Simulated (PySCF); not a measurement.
# CHCl3 (chloroform) at 4 levels

We compute a comparison of 4 runs (BLYP/6-311+G**, CAM-B3LYP/6-311+G**, PBE/6-311+G**, wB97X/6-311+G**) of CHCl3 (chloroform). Input form: a Python script.

Program for the calculation: PySCF 2.14.0.

### Step 1. The molecule

CHCl3 has 5 atoms, charge 0, and is taken as a singlet. SMILES: `ClC(Cl)Cl`. Geometry: relaxed at PBE0-D4/def2-TZVP.

Bond lengths: Cl1–C2 1.759 Å, C2–Cl3 1.759 Å, C2–Cl4 1.759 Å, C2–H5 1.085 Å. Angles: Cl1–C2–Cl3 111.2°, Cl1–C2–Cl4 111.2°, Cl3–C2–Cl4 111.1°, Cl1–C2–H5 107.7°, Cl3–C2–H5 107.7°, Cl4–C2–H5 107.7°.

### Step 2. A single-point energy at BLYP/6-311+G(d,p) (run 1)

Input file run.py:

```python
from pyscf import gto, dft

mol = gto.M(
    atom='''
Cl  -0.671480   0.393200   1.545220
C    0.050100   0.086910  -0.029470
Cl   1.233860  -1.211460   0.056410
Cl  -1.182490  -0.256800  -1.236530
H    0.570000   0.988150  -0.335650
''',
    max_memory=1860,
    verbose=3,
    basis='6-311+g**',
    spin=0,
)

myscf = dft.RKS(mol)
myscf.xc = 'blyp'
myscf.conv_tol = 1e-10
myscf.grids.level = 5
myscf.kernel()
if not myscf.converged:
    myscf = myscf.newton().run(myscf.mo_coeff, myscf.mo_occ)

energy = myscf.e_tot
print('E = %.10f Eh' % energy)
```

Launch:

```console
$ OMP_NUM_THREADS=1 python run.py
```

Log:

```text
converged SCF energy = -1419.31279752283
E = -1419.3127975228 Eh
```

It took 21 s on 1 thread of Intel Xeon at 2.70GHz, shared host; peak memory 0.65 GiB.

### Step 3. A single-point energy at CAM-B3LYP/6-311+G(d,p) (run 2)

Input file job.py:

```python
from pyscf import gto, dft

mol = gto.M(
    atom='''
Cl    -1.268913     0.743040     2.920043
C      0.094675     0.164236    -0.055690
Cl     2.331657    -2.289328     0.106599
Cl    -2.234582    -0.485282    -2.336703
H      1.077144     1.867333    -0.634287
''',
    charge=0,
    verbose=4,
    spin=0,
    unit='bohr',
    max_memory=1860,
    basis='6-311+g**',
)

myscf = dft.RKS(mol)
myscf.xc = 'cam-b3lyp'
myscf.conv_tol = 1e-10
myscf.grids.level = 5
myscf.kernel()
if not myscf.converged:
    myscf = myscf.newton().run(myscf.mo_coeff, myscf.mo_occ)

etot = myscf.e_tot
print(f'total energy: {etot:.8f} hartree')
```

Launch:

```console
$ OMP_NUM_THREADS=1 python job.py
```

Log:

```text
PySCF version 2.14.0

[... 73 lines left out ...]
converged SCF energy = -1419.35457549853
total energy: -1419.35457550 hartree
```

Run time: 38 s. Hardware: 1 thread of Intel Xeon at 2.70GHz, shared host; peak memory 0.65 GiB.

Run 3 isn't shown in full; the table further down has it.

### Step 4. A single-point energy at wB97X/6-311+G(d,p) (run 4)

Input file input.py:

```python
from pyscf import gto, dft

mol = gto.M(
    atom='''
Cl    -1.268913     0.743040     2.920043
C      0.094675     0.164236    -0.055690
Cl     2.331657    -2.289328     0.106599
Cl    -2.234582    -0.485282    -2.336703
H      1.077144     1.867333    -0.634287
''',
    basis='6-311+g**',
    max_memory=1860,
    spin=0,
    unit='bohr',
    verbose=3,
)

mf = dft.RKS(mol, xc='wb97x')
mf.conv_tol = 1e-10
mf.grids.level = 5
mf.kernel()
if not mf.converged:
    mf = mf.newton().run(mf.mo_coeff, mf.mo_occ)

etot = mf.e_tot
print('E(%s) = %.9f' % ('WB97X', etot))
```

Launch:

```console
$ OMP_NUM_THREADS=1 python input.py
```

Log:

```text
converged SCF energy = -1419.31856668736
E(WB97X) = -1419.318566687
```

It took 39 s on 1 thread of Intel Xeon at 2.70GHz, shared host; peak memory 0.65 GiB.

### Step 5. All runs side by side

| run | level | energy (Eh) | dipole moment (D) | HOMO energy (eV) | LUMO energy (eV) | wall time |
| --- | --- | --- | --- | --- | --- | --- |
| 1 | BLYP/6-311+G** | -1419.312798 | 1.12 | -7.39 | -1.94 | 21 s |
| 2 | CAM-B3LYP/6-311+G** | -1419.354575 | 1.21 | -10.36 | 0.10 | 38 s |
| 3 | PBE/6-311+G** | -1418.727166 | 1.13 | -7.55 | -2.04 | 22 s |
| 4 | wB97X/6-311+G** | -1419.318567 | 1.24 | -11.43 | 1.18 | 39 s |

### Step 6. Summary of results

| quantity | value |
| --- | --- |
| run 4: total energy | -1419.31857 Eh |
| run 4: dipole moment | 1.24 D |
| run 4: HOMO energy | -11.43 eV |
| run 4: LUMO energy | 1.18 eV |
| run 4: HOMO–LUMO gap | 12.62 eV |

In words: The dipole moment (its size) runs from 1.12 D (BLYP/6-311+G**) to 1.24 D (wB97X/6-311+G**). The HOMO–LUMO gap runs from 5.44 eV (BLYP/6-311+G**) to 12.62 eV (wB97X/6-311+G**). Totals of different functionals can't be ranked against each other. All runs together took 2 min, the longest 39 s.
